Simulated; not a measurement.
**fcc Au**

These are PBE (PAW) values and carry that method's errors.

Settings: plane-wave cutoff 500 eV, 24×24×1 k mesh (along the axes of the cell as run), Fermi–Dirac smearing 0.1 eV, scalar-relativistic PAW data made under PBE.

Cell: relaxed at this level.

```
Quantity                              Value
--------------------------------  ---------
surface energy of the (111) face  0.73 J/m²
work function of the (111) face     5.19 eV
```

The slab of 6 atoms is relaxed and unreconstructed.

Spin–orbit coupling is not included; it can shift volumes and moduli of such heavy elements.

Static lattice: no zero-point or thermal effects.

Computing time: about 6 core-minutes (a rough figure).

The program is a first-principles code.
